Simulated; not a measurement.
Starting geometry of a relaxation: Hydrogen isocyanide (intended: SMILES [C-]#[NH+]), positions of C1 and N2 exchanged.

```xyz
3

C     -0.0542    -0.0008    -0.0001
N      1.0935     0.1550     0.0182
H     -1.0393    -0.1541    -0.0181
```
Charge 0, spin multiplicity 1.

### Question
Where does a relaxation with frozen-core CCSD(T)/def2-TZVP, restricted as run take it?

### Answer
After 6 energy evaluations the energy has fallen by 2.73 kcal/mol and it keeps the bonding that the shown geometry already has, that of hydrogen cyanide (SMILES C#N), which is not the intended one. The end point (C∞v): minimum.

Final geometry:
Bonds (Å): C1–N2 1.159, C1–H3 1.070; angles (°): N2–C1–H3 180.0.

The intended structure (SMILES [C-]#[NH+]) lies 15.5 kcal/mol higher at this level. Bonds are judged by distance (1.2 times the sum of covalent radii, 1.32 for bridging hydrogen, 1.5 where pieces are held stiffly; atoms across a flat four-ring of two O, N, S or halogen bridges, and doubly bridged s-block atoms, are not joined).
